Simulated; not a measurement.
The C1–H3 bond of CH2O (SMILES C=O) is stretched (multiplicity 1, the rest rigid).
Geometry at rest (charge 0, multiplicity 1):
```csv
atom,x (Å),y (Å),z (Å)
C,-0.5167,0.0983,0.0005
O,0.6610,-0.1258,-0.0006
H,-1.2695,-0.7141,0.0007
H,-0.9186,1.1303,0.0013
```

Frozen-core correlation.

Run with Gaussian orbitals. Each number belongs to the level named beside it.

Energies above the point at 1.108 Å (the B3LYP-D3(BJ) bond length), FIC-MRCISD+Q on CASSCF(2,2)/cc-pVTZ (kcal/mol): 4.93 at 0.997 Å; 3.69 at 1.218 Å; 94.66 at 3.544 Å.

Take the last value as the depth D of a Morse curve D(1 − e^(−a(R − R₀)))², fit a and R₀ to the two near points, and test it at 1.495 and 1.938 Å.


With D = 94.7, both near points (counted from the curve's value at 1.108 Å) are met by a = 1.92 Å⁻¹ and R₀ = 1.104 Å, so k = 2Da² = 696 kcal/(mol Å²). The curve then gives 26.4 and 60.3 kcal/mol; the level itself gives 26.5 and 62.0, so Morse is off by -0.1 and -1.8.
